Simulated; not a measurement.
We consider rock-salt SrTe, described by PBEsol+SOC (PAW).

Settings: plane-wave cutoff 520 eV, 10×10×10 k mesh, Fermi–Dirac smearing 0.01 eV, PAW data made under PBE.

The cell has the measured lattice: a = 6.640 Å, b = 6.640 Å, c = 6.640 Å, α = 90.00°, β = 90.00°, γ = 90.00°.

What does this level give for the band gap, smallest direct gap on the k points sampled and direct gap at Γ?


* **band gap**: 1.33 eV (indirect)
* **smallest direct gap on the k points sampled**: 2.11 eV
* **direct gap at Γ**: 2.47 eV

Note: cell and atoms aren't relaxed at this level (pressure -0.5 GPa).

Computed values are for the static lattice.

The result took very roughly 50 core-seconds.
